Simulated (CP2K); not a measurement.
# [BCl2]+ (SMILES Cl[B+]Cl): revPBE-D3(BJ)/TZV2P-MOLOPT-PBE-GTH (core potential)

What is the vertical singlet–triplet gap of [BCl2]+ at revPBE-D3(BJ)/TZV2P-MOLOPT-PBE-GTH (core potential)? 

The calculation is run with CP2K 2026.2.

2 further runs of the same task are left out: 2 set aside as unsound or not needed.

## 1. Starting point

The species is [BCl2]+ (3 atoms), meant as a singlet with charge +1. As SMILES, `Cl[B+]Cl`. Geometry: relaxed at PBE0-D4/def2-TZVP.

Bond lengths: Cl1–B2 1.610 Å, B2–Cl3 1.610 Å. Angles: Cl1–B2–Cl3 180.0°.

## 2. The energy at revPBE-D3(BJ)/TZV2P-MOLOPT-PBE-GTH (core potential)

molecule.xyz

```xyz
3

Cl    -1.267920     0.785680    -0.605300
B      0.000010     0.000020     0.000000
Cl     1.267910    -0.785700     0.605290
```

qs.inp

```
&FORCE_EVAL
  METHOD Quickstep
  &DFT
    BASIS_SET_FILE_NAME BASIS_MOLOPT_UZH
    POTENTIAL_FILE_NAME POTENTIAL_UZH
    CHARGE 1
    &QS
      METHOD GPW
      EPS_DEFAULT 1.0E-10
    &END
    &MGRID
      CUTOFF 400
      REL_CUTOFF 50
      NGRIDS 4
    &END
    ! cluster boundary conditions
    &POISSON
      PERIODIC NONE
      POISSON_SOLVER MULTIPOLE
    &END
    ! SCF settings
    &SCF
      SCF_GUESS ATOMIC
      EPS_SCF 1.0E-06
      MAX_SCF 100
      ADDED_MOS 5
      &DIAGONALIZATION
        ALGORITHM STANDARD
      &END
      &MIXING
        METHOD BROYDEN_MIXING
        ALPHA 0.2
        NBUFFER 4
      &END
    &END
    &XC
      &XC_FUNCTIONAL
        &PBE
          PARAMETRIZATION REVPBE
        &END
      &END
      &VDW_POTENTIAL
        POTENTIAL_TYPE PAIR_POTENTIAL
        &PAIR_POTENTIAL
          TYPE DFTD3(BJ)
          PARAMETER_FILE_NAME dftd3.dat
          REFERENCE_FUNCTIONAL revPBE
          R_CUTOFF 15
        &END
      &END
    &END
    &PRINT
      &MOMENTS
        PERIODIC F
        REFERENCE COM
        MAX_MOMENT 1
      &END
      &MO ON
        ENERGIES T
        OCCUPATION_NUMBERS T
        NDIGITS 6
        &EACH
          QS_SCF 0
        &END
        ADD_LAST NUMERIC
      &END
      &HIRSHFELD OFF
      &END
    &END
  &END
  &SUBSYS
    &CELL
      ABC 9.5 8.6 8.2
      PERIODIC NONE
    &END
    &TOPOLOGY
      COORD_FILE_NAME molecule.xyz
      COORD_FILE_FORMAT XYZ
      &CENTER_COORDINATES
      &END
    &END
    &KIND Cl
      BASIS_SET TZV2P-MOLOPT-PBE-GTH-q7
      POTENTIAL GTH-PBE-q7
    &END
    &KIND B
      BASIS_SET TZV2P-MOLOPT-PBE-GTH-q3
      POTENTIAL GTH-PBE-q3
    &END
  &END
&END

&GLOBAL
  PROJECT_NAME qs
  RUN_TYPE ENERGY
  PRINT_LEVEL MEDIUM
&END
```

Run with:

```bash
$ OMP_NUM_THREADS=1 cp2k.psmp -i qs.inp -o qs.out
```

Output:

```text
CP2K| version string:                                       CP2K version 2026.2
[...]
 GLOBAL| Method name                                                        CP2K
[...]
 GLOBAL| Run type                                                         ENERGY
[...]
 DFT| Spin restricted Kohn-Sham (RKS) calculation                            RKS
 DFT| Multiplicity                                                             1
[...]
 DFT| Charge                                                                   1
[...]
 FUNCTIONAL| PBE:
[...]
 QS| Method:                                                                 GPW
[...]
 QS| Density cutoff [a.u.]:                                                200.0
[...]
 QS| Relative density cutoff [a.u.]:                                        25.0
[...]
                             - Atoms:                                          3
[...]
                             - Spherical basis functions:                     87
[...]
 Number of electrons:                                                         16
[...]
     1 NoMix/Diag. 0.20E+00    1.9     0.94774576       -32.2019608040 -3.22E+01
[...]
    29 Broy./Diag. 0.20E+00    2.1     0.00000097       -32.5575225453 -8.35E-06
  *** SCF run converged in    29 steps ***
[...]
  Overlap energy of the core charge distribution:               0.00000296577165
  Self energy of the core charge distribution:                -73.45775564194103
  Core Hamiltonian energy:                                     17.11467138988162
  Hartree energy:                                              30.39897867142718
  Exchange-correlation energy:                                 -6.60757437773734
  Dispersion energy:                                           -0.00584555270243
  Total energy:                                               -32.55752254530034
[...]
                     Mulliken Population Analysis
 #  Atom  Element  Kind  Atomic population                           Net charge
       1     Cl       1          6.911877                              0.088123
       2     B        2          2.176247                              0.823753
       3     Cl       1          6.911876                              0.088124
 # Total charge                             16.000000                  1.000000
[...]
  Dipole moment [Debye]
    X=  0.1479360E-04 Y=  0.4893076E-04 Z=  0.4060359E-05  Total=      0.0000513
 ENERGY| Total FORCE_EVAL ( QS ) energy [hartree]            -32.557522545300337
[...]
```

Wall time 64 s (1 thread of AMD EPYC (Zen 3), shared host); peak memory 0.89 GiB.

## 3. The triplet

molecule.xyz is that of step 2.

molecule.inp

```
&GLOBAL
  PROJECT_NAME molecule
  RUN_TYPE ENERGY
  PRINT_LEVEL MEDIUM
&END
&FORCE_EVAL
  METHOD QUICKSTEP
  &DFT
    BASIS_SET_FILE_NAME BASIS_MOLOPT_UZH
    POTENTIAL_FILE_NAME POTENTIAL_UZH
    CHARGE 1
    MULTIPLICITY 3
    UKS T
    # Quickstep
    &QS
      METHOD GPW
      EPS_DEFAULT 1.0E-10
    &END
    # plane-wave cutoff in Ry
    &MGRID
      CUTOFF 400
      REL_CUTOFF 50
      NGRIDS 4
    &END
    &POISSON
      PERIODIC NONE
      POISSON_SOLVER MULTIPOLE
    &END
    # self-consistent field
    &SCF
      SCF_GUESS ATOMIC
      EPS_SCF 1.0E-05
      MAX_SCF 40
      &OT ON
        MINIMIZER DIIS
        PRECONDITIONER FULL_ALL
      &END
      &OUTER_SCF
        EPS_SCF 1.0E-05
        MAX_SCF 2
      &END
    &END
    # functional
    &XC
      &XC_FUNCTIONAL
        &PBE
          PARAMETRIZATION REVPBE
        &END
      &END
      &VDW_POTENTIAL
        POTENTIAL_TYPE PAIR_POTENTIAL
        &PAIR_POTENTIAL
          TYPE DFTD3(BJ)
          PARAMETER_FILE_NAME dftd3.dat
          REFERENCE_FUNCTIONAL revPBE
          R_CUTOFF 15
        &END
      &END
    &END
    &PRINT
      &MOMENTS
        PERIODIC F
        REFERENCE COM
        MAX_MOMENT 1
      &END
      &MO_CUBES
        NLUMO 2
        NHOMO -1
        WRITE_CUBE F
      &END
      &HIRSHFELD OFF
      &END
    &END
  &END
  &SUBSYS
    # box in angstrom
    &CELL
      ABC [angstrom] 9.5 8.6 8.2
      PERIODIC NONE
    &END
    &TOPOLOGY
      COORD_FILE_NAME molecule.xyz
      COORD_FILE_FORMAT XYZ
      &CENTER_COORDINATES
      &END
    &END
    &KIND Cl
      BASIS_SET TZV2P-MOLOPT-PBE-GTH-q7
      POTENTIAL GTH-PBE-q7
    &END
    &KIND B
      BASIS_SET TZV2P-MOLOPT-PBE-GTH-q3
      POTENTIAL GTH-PBE-q3
    &END
  &END
&END
```

Run with:

```bash
$ OMP_NUM_THREADS=1 cp2k.psmp molecule.inp > molecule.out
```

Output:

```text
CP2K| version string:                                       CP2K version 2026.2
[...]
 GLOBAL| Method name                                                        CP2K
[...]
 GLOBAL| Run type                                                         ENERGY
[...]
 DFT| Spin unrestricted (spin-polarized) Kohn-Sham calculation               UKS
 DFT| Multiplicity                                                             3
[...]
 DFT| Charge                                                                   1
[...]
 FUNCTIONAL| PBE:
[...]
 QS| Method:                                                                 GPW
[...]
 QS| Density cutoff [a.u.]:                                                200.0
[...]
 QS| Relative density cutoff [a.u.]:                                        25.0
[...]
                             - Atoms:                                          3
[...]
                             - Spherical basis functions:                     87
[...]
 Number of electrons:                                                          9
[...]
     1 OT DIIS     0.15E+00    3.1     0.06909770       -31.5114713043 -3.15E+01
[...]
    29 OT DIIS     0.15E+00    3.4     0.00000891       -32.3444447681 -9.86E-08
  *** SCF run converged in    29 steps ***
[...]
  Overlap energy of the core charge distribution:               0.00000296577165
  Self energy of the core charge distribution:                -73.45775564194103
  Core Hamiltonian energy:                                     17.37966936778124
  Hartree energy:                                              30.36451474920217
  Exchange-correlation energy:                                 -6.62503065625521
  Dispersion energy:                                           -0.00584555270243
  Total energy:                                               -32.34444476814360
[...]
                     Mulliken Population Analysis
 #  Atom  Element  Kind  Atomic population (alpha,beta) Net charge  Spin moment
       1     Cl       1         3.709880     3.118922     0.171198     0.590959
       2     B        2         1.580221     0.762137     0.657642     0.818083
       3     Cl       1         3.709899     3.118941     0.171160     0.590958
 # Total charge and spin        9.000000     7.000000     1.000000     2.000000
[...]
  Dipole moment [Debye]
    X= -0.9477992E-04 Y=  0.8367659E-04 Z=  0.3029084E-04  Total=      0.0001300
[...]
 HOMO - LUMO gap [eV] :    0.507272
 ENERGY| Total FORCE_EVAL ( QS ) energy [hartree]            -32.344444768143603
[...]
```

Run time: 1.9 min. Hardware: 1 thread of AMD EPYC (Zen 3), shared host; peak memory 0.79 GiB.

## 4. What came out

Level: revPBE-D3(BJ)/TZV2P-MOLOPT-PBE-GTH (core potential).

| quantity | value |
| --- | --- |
| singlet: total energy | -32.55752 Eh |
| singlet: HOMO energy | -15.59 eV |
| singlet: LUMO energy | -9.21 eV |
| singlet: HOMO–LUMO gap | 6.38 eV |
| singlet: dispersion energy | -15.35 kJ/mol |
| triplet: total energy | -32.34444 Eh |
| triplet: HOMO energy (highest over α and β) | -9.81 eV |
| triplet: dispersion energy | -15.35 kJ/mol |
| triplet: ⟨S²⟩ | 2.007 |
| vertical energy of the triplet above the singlet | 5.798 eV |

What this shows: At this shape the triplet lies 5.80 eV (559 kJ/mol) above the singlet.
